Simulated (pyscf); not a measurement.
This saddle point was located with ωB97X-D3(BJ)/def2-SVP in PySCF.

```xyz
10

Si    -1.7666    -0.8299     0.4514
O     -0.5021     0.2968     0.3128
H     -1.1507    -2.1680     0.2844
H     -2.8004    -0.5858    -0.5897
H     -2.3618    -0.6797     1.8053
H     -0.6857     1.2791     0.3263
F     -0.2874     2.3366    -0.7157
C      0.3905     0.7702    -1.3444
F      1.5865     0.6599    -0.8913
F      0.0155    -0.3438    -1.9449
```
Charge 0, spin multiplicity 2.

Surface: doublet, charge 0. Lowest wavenumbers (cm⁻¹): 531i, 64, 99, 103, 114.

Q: Name the species on either side of this saddle.

A: silanol (HO–SiH₃) + trifluoromethyl (F–C•(F)–F) ⇌ F–C•(F)–O–SiH₃ + hydrogen fluoride (HF), a four-centre exchange read from left to right: H–O, C–F broken and C–O, F–H formed. At ωB97M-D3(BJ)/def2-TZVP it lies +58.1 kcal/mol from the left side and +61.1 kcal/mol from the right (each side as separated species at their lowest minima found). On the product side the descent ends in a complex (not fully relaxed), 4.2 kcal/mol under the separated species and 67.1 kcal/mol under the saddle at ωB97X-D3(BJ)/def2-TZVP. From the product side, O=C(F)–F + SiH₃• + HF lies, by one bond made or cut, 38.7 kcal/mol under this saddle at ωB97M-D3(BJ). The same reactants have a lower exit, to F–C(F)(F)–O–SiH₃ + H• (barrier +45.9 kcal/mol at ωB97M-D3(BJ), against +58.1 kcal/mol here). One saddle was located; it need not be the lowest between these sides.
